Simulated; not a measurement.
Atom: lead atom, Pb (charge 0, triplet).

Property: ionisation energy (to the doublet state of charge +1; each state is the SCF solution reached for its spin), in eV. Correlated levels leave the core frozen unless marked. Open shells are spin-unrestricted. Spin-orbit coupling is left out. Frozen are the shells of the preceding noble gas and the d and f shells that filled before the atom's block. Past Kr the def2 sets carry scalar-relativistic core potentials. CBS marks a two-point X^-3 extrapolation of the correlation energy; Hartree-Fock from the larger set.

| level | program | ionisation energy (eV) |
|---|---|---|
| SVWN5/def2-TZVPD | unnamed code | ___ |
| r2SCAN/def2-TZVPD | unnamed code | 7.09 |
| PBE0/def2-TZVPD | unnamed code | ___ |
| wB97X-V/def2-TZVPD | unnamed code | ___ |
| B2PLYP/def2-TZVPD | unnamed code | 6.88 |
| SCS-MP2/def2-QZVPPD | unnamed code | 6.78 |
| CCSD/def2-SVPD | unnamed code | ___ |
| CCSD/def2-TZVPPD | unnamed code | 6.86 |
| CCSD/def2-QZVPPD | unnamed code | 6.88 |
| CCSD(T)/CBS(def2-TZVPPD,def2-QZVPPD) | unnamed code | 6.92 |

Q: Complete the blanks.

A: 
- SVWN5/def2-TZVPD, ionisation energy (eV): 7.16
- PBE0/def2-TZVPD, ionisation energy (eV): 7.01
- wB97X-V/def2-TZVPD, ionisation energy (eV): 6.84
- CCSD/def2-SVPD, ionisation energy (eV): 6.80

The program is a code for electronic structure.
